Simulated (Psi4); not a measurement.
# C2H4F2 (1,2-difluoroethane) at B3LYP/6-31G(d) (Cartesian functions)

What is the vertical ionisation energy of C2H4F2 (1,2-difluoroethane) at B3LYP/6-31G* (Cartesian functions)? 

Program for the calculation: Psi4 1.11.

1 further run of the same task is left out (set aside as unsound or not needed).

### Step 1. Starting point

C2H4F2 has 8 atoms, charge 0, and is taken as a singlet. As SMILES, `FCCF`. The coordinates come from a PBE0-D4/def2-TZVP relaxation. This is one conformer, not always the lowest.

Bond lengths: F1–C2 1.378 Å, C2–C3 1.498 Å, C3–F4 1.378 Å, C2–H5 1.094 Å, C2–H6 1.095 Å, C3–H7 1.095 Å, C3–H8 1.094 Å. Some angles: F1–C2–C3 110.9°, C2–C3–F4 110.9°, F1–C2–H5 108.2°, F1–C2–H6 108.3°, C3–C2–H5 110.5°, C3–C2–H6 109.4°, C2–C3–H7 109.4°, C2–C3–H8 110.5°, F4–C3–H7 108.3°, F4–C3–H8 108.2°.

### Step 2. The energy at B3LYP/6-31G(d) (Cartesian functions)

job.json reads:

```json
{
 "schema_name": "qcschema_input",
 "schema_version": 1,
 "molecule": {
  "schema_name": "qcschema_molecule",
  "schema_version": 2,
  "symbols": ["F", "C", "C", "F", "H", "H", "H", "H"],
  "geometry": [-2.48001987, 1.46561489, 1.65163953, -0.2187358, 1.35315729, 0.36509509, 0.41177132, -1.31540056, -0.33519962, -1.16809641, -2.17938335, -2.21636529, -0.3801751, 2.5281512, -1.32815621, 1.26658894, 2.11263822, 1.59088484, 2.36007896, -1.40306496, -1.029485, 0.20860687, -2.56173163, 1.30160556],
  "molecular_charge": 0,
  "molecular_multiplicity": 1,
  "fix_symmetry": "c1"
 },
 "driver": "energy",
 "model": {
  "method": "b3lyp",
  "basis": "6-31G*"
 },
 "keywords": {
  "puream": false,
  "e_convergence": 1e-09,
  "d_convergence": 1e-08,
  "scf_type": "pk",
  "dft_radial_points": 99,
  "dft_spherical_points": 590,
  "scf_properties": ["QUADRUPOLE", "MULLIKEN_CHARGES", "DIPOLE"]
 }
}
```

On the command line:

```sh
psi4 --qcschema job.json -n 1 --memory 1600MB
```

stdout:

```text
Psi4 1.11 release

   => Loading Basis Set <=

    Name: 6-31G*
    Role: ORBITAL
    Keyword: BASIS

         ---------------------------------------------------------
                                   SCF
                              RKS Reference
                        1 Threads,   1525 MiB Core
         ---------------------------------------------------------

  ==> Geometry <==

    Molecular point group: c1
    Full point group: C1

    Geometry (in Bohr), charge = 0, multiplicity = 1:

       Center              X                  Y                   Z               Mass
    ------------   -----------------  -----------------  -----------------  -----------------
         F           -1.518159457729     1.653808954308     1.800532299316    18.998403162730
         C            0.743124612271     1.541351354308     0.513987859316    12.000000000000
         C            1.373631732271    -1.127206495692    -0.186306850684    12.000000000000
         F           -0.206235997729    -1.991189285692    -2.067472520684    18.998403162730
         H            0.581685312271     2.716345264308    -1.179263440684     1.007825032230
         H            2.228449352271     2.300832284308     1.739777609316     1.007825032230
         H            3.321939372271    -1.214870895692    -0.880592230684     1.007825032230
         H            1.170467282271    -2.373537565692     1.450498329316     1.007825032230

  Running in c1 symmetry.

  Rotational constants: A =      0.58655  B =      0.16734  C =      0.14665 [cm^-1]
  Rotational constants: A =  17584.32771  B =   5016.81768  C =   4396.49837 [MHz]
  Nuclear repulsion =  128.134632075241342

  Charge       = 0
  Multiplicity = 1
  Electrons    = 34
  Nalpha       = 17
  Nbeta        = 17

  ==> Algorithm <==

  SCF Algorithm Type is PK.
  DIIS enabled.
  MOM disabled.
  Fractional occupation disabled.
  Guess Type is SAD.
  Energy threshold   = 1.00e-09
  Density threshold  = 1.00e-08
  Integral threshold = 1.00e-12

  ==> Primary Basis <==

  Basis Set: 6-31G*
    Blend: 6-31G*
    Number of shells: 32
    Number of basis functions: 68
    Number of Cartesian functions: 68
    Spherical Harmonics?: false
    Max angular momentum: 2

  ==> DFT Potential <==

   => LibXC <=

    Version 7.1.2

   => Composite Functional: B3LYP <=

    B3LYP Hyb-GGA Exchange-Correlation Functional

    Deriv               =              1
    GGA                 =           TRUE
    Meta                =          FALSE

    Exchange Hybrid     =           TRUE
    MP2 Hybrid          =          FALSE

   => Exchange Functionals <=

    0.0800   Slater exchange
    0.7200         Becke 88

   => Exact (HF) Exchange <=

    0.2000               HF

   => Correlation Functionals <=

    0.1900   Vosko, Wilk & Nusair (VWN5_RPA)
    0.8100   Lee, Yang & Parr

   => LibXC Density Thresholds  <==

    XC_HYB_GGA_XC_B3LYP:  1.00E-15

   => Molecular Quadrature <=

    Radial Scheme          =       TREUTLER
    Pruning Scheme         =           NONE
    Nuclear Scheme         =       TREUTLER

    Blocking Scheme        =         OCTREE
    BS radius alpha        =              1
    Pruning alpha          =              1
    Radial Points          =             99
    Spherical Points       =            590
    Total Points           =         441397
    Total Blocks           =           3172
    Max Points             =            256
    Max Functions          =             67
    Weights Tolerance      =       1.00E-15

  ==> Integral Setup <==

  Using in-core PK algorithm.
   Calculation information:
      Number of atoms:                   8
      Number of AO shells:              32
      Number of primitives:             76
      Number of atomic orbitals:        68
      Number of basis functions:        68

      Integral cutoff                 1.00e-12
      Number of threads:                 1

  Performing in-core PK
  Using 5506062 doubles for integral storage.
  We computed 134520 shell quartets total.
  Whereas there are 139656 unique shell quartets.

  ==> DiskJK: Disk-Based J/K Matrices <==

    J tasked:                  Yes
    K tasked:                  Yes
    wK tasked:                  No
    Memory [MiB]:              362
    Schwarz Cutoff:          1E-12

  Cached 100.0% of DFT collocation blocks in 0.763 [GiB].

  Minimum eigenvalue in the overlap matrix is 4.6047552166E-03.
  Reciprocal condition number of the overlap matrix is 7.0539911892E-04.
    Using symmetric orthogonalization.

  ==> Pre-Iterations <==

  SCF Guess: Superposition of Atomic Densities via on-the-fly atomic UHF (no occupation information).

   -------------------------
    Irrep   Nso     Nmo
   -------------------------
     A         68      68
   -------------------------
    Total      68      68
   -------------------------

  ==> Iterations <==

                        Total Energy        Delta E     RMS |[F,P]|

   @RKS iter SAD:  -277.80861247659078   -2.77809e+02   0.00000e+00
   @RKS iter   1:  -278.17362646985566   -3.65014e-01   7.02339e-03 ADIIS/DIIS
   @RKS iter   2:  -278.18234561220277   -8.71914e-03   6.89942e-03 ADIIS/DIIS
   @RKS iter   3:  -278.27795522835504   -9.56096e-02   4.47602e-04 ADIIS/DIIS
   @RKS iter   4:  -278.27825589275858   -3.00664e-04   1.73737e-04 ADIIS/DIIS
   @RKS iter   5:  -278.27829741674702   -4.15240e-05   6.25920e-05 DIIS
   @RKS iter   6:  -278.27830401272689   -6.59598e-06   4.08423e-06 DIIS
   @RKS iter   7:  -278.27830404839978   -3.56729e-08   5.08244e-07 DIIS
   @RKS iter   8:  -278.27830404901130   -6.11522e-10   4.74978e-08 DIIS
   @RKS iter   9:  -278.27830404901528   -3.97904e-12   5.73480e-09 DIIS
  Energy and wave function converged.

  ==> Post-Iterations <==

   Electrons on quadrature grid:
      Ntotal   =   34.0000012084 ; deviation = 1.208e-06

    Orbital Energies [Eh]
    ---------------------

    Doubly Occupied:

       1A    -24.676028     2A    -24.676026     3A    -10.266380
       4A    -10.266113     5A     -1.192820     6A     -1.181506
       7A     -0.771699     8A     -0.637635     9A     -0.520072
      10A     -0.518758    11A     -0.489906    12A     -0.459984
      13A     -0.455108    14A     -0.386126    15A     -0.342074
      16A     -0.341593    17A     -0.322974

    Virtual:

      18A      0.095374    19A      0.114876    20A      0.116778
      21A      0.153167    22A      0.172755    23A      0.180155
      24A      0.236046    25A      0.506512    26A      0.528135
      27A      0.543562    28A      0.584279    29A      0.639123
      30A      0.663179    31A      0.777320    32A      0.828915
      33A      0.854833    34A      0.907527    35A      0.930259
      36A      1.064756    37A      1.150480    38A      1.211110
      39A      1.235401    40A      1.325621    41A      1.374279
      42A      1.392147    43A      1.435001    44A      1.456721
      45A      1.674601    46A      1.714731    47A      1.777798
      48A      1.804920    49A      1.829029    50A      1.839689
      51A      1.880973    52A      2.004865    53A      2.019783
      54A      2.093207    55A      2.128342    56A      2.164831
      57A      2.206990    58A      2.364359    59A      2.423418
      60A      2.485174    61A      2.580583    62A      2.712513
      63A      2.994403    64A      3.031059    65A      4.044527
      66A      4.130591    67A      4.375375    68A      4.418165

    Final Occupation by Irrep:
              A
    DOCC [    17 ]
    NA   [    17 ]
    NB   [    17 ]

  @RKS Final Energy:  -278.27830404901528

   => Energetics <=

    Nuclear Repulsion Energy =            128.1346320752413419
    One-Electron Energy =                -638.4874564135116088
    Two-Electron Energy =                 259.0075345488403400
    DFT Exchange-Correlation Energy =     -26.9330142595853914
    Empirical Dispersion Energy =           0.0000000000000000
    VV10 Nonlocal Energy =                  0.0000000000000000
    Total Energy =                       -278.2783040490152757

Computation Completed

Properties will be evaluated at   0.000000,   0.000000,   0.000000 [a0]

Properties computed using the SCF density matrix

 Multipole Moments:

 ------------------------------------------------------------------------------------
     Multipole            Electronic (a.u.)      Nuclear  (a.u.)        Total (a.u.)
 ------------------------------------------------------------------------------------

 L = 1.  Multiply by 2.5417464519 to convert [e a0] to [Debye]
 Dipole X            :         -3.5762315            4.4835203            0.9072887
 Dipole Y            :         -0.6997036            0.8772153            0.1775117
 Dipole Z            :         -0.5535933            0.6940443            0.1404510
 Magnitude           :                                                    0.9350988

 L = 2.  Multiply by 1.3450342976 to convert [e a0^2] to [Debye ang]
 Quadrupole XX       :        -69.6899337           53.4702820          -16.2196518
 Quadrupole XY       :         21.8358258          -21.4250492            0.4107765
 Quadrupole XZ       :         18.6476271          -18.0441979            0.6034292
 Quadrupole YY       :       -118.7893974          101.9593730          -16.8300244
 Quadrupole YZ       :        -69.9526666           68.2902866           -1.6623800
 Quadrupole ZZ       :        -94.5802436           76.7374717          -17.8427719
 Traceless XX        :         24.6632579          -23.9187603            0.7444976
 Traceless YY        :        -24.4362058           24.5703308            0.1341250
 Traceless ZZ        :         -0.2270520           -0.6515705           -0.8786225

 ------------------------------------------------------------------------------------
  Mulliken Charges: (a.u.)
   Center  Symbol    Alpha    Beta     Spin     Total
       1     F     4.65278  4.65278  0.00000 -0.30555
       2     C     2.98645  2.98645  0.00000  0.02710
       3     C     2.98645  2.98645  0.00000  0.02710
       4     F     4.65278  4.65278  0.00000 -0.30555
       5     H     0.42594  0.42594  0.00000  0.14812
       6     H     0.43483  0.43483  0.00000  0.13033
       7     H     0.43483  0.43483  0.00000  0.13033
       8     H     0.42594  0.42594  0.00000  0.14812

   Total alpha = 17.00000, Total beta = 17.00000, Total charge = -0.00000

	total time  =         10 seconds =       0.17 minutes

    Psi4 run time: 0:00:10.71
```

The result, in JSON:

```text
{
 "driver": "energy",
 "model": {
  "method": "b3lyp",
  "basis": "6-31G*"
 },
 "success": true,
 "return_result": -278.2783040490153,
 "properties": {
  "calcinfo_nbasis": 68,
  "calcinfo_nmo": 68,
  "calcinfo_nalpha": 17,
  "calcinfo_nbeta": 17,
  "calcinfo_natom": 8,
  "nuclear_repulsion_energy": 128.13463207524134,
  "return_energy": -278.2783040490153,
  "scf_one_electron_energy": -638.4874564135116,
  "scf_two_electron_energy": 259.00753454884034,
  "scf_xc_energy": -26.93301425958539,
  "scf_dipole_moment": [0.90728874220608, 0.17751168481451662, 0.14045101520569092],
  "scf_total_energy": -278.2783040490153,
  "scf_iterations": 9
 }
}
```

Wall time 12 s (1 thread of AMD EPYC 7R43 (Zen 3), shared host); peak memory 1.1 GiB.

(Part 1 of 2 ends here.)
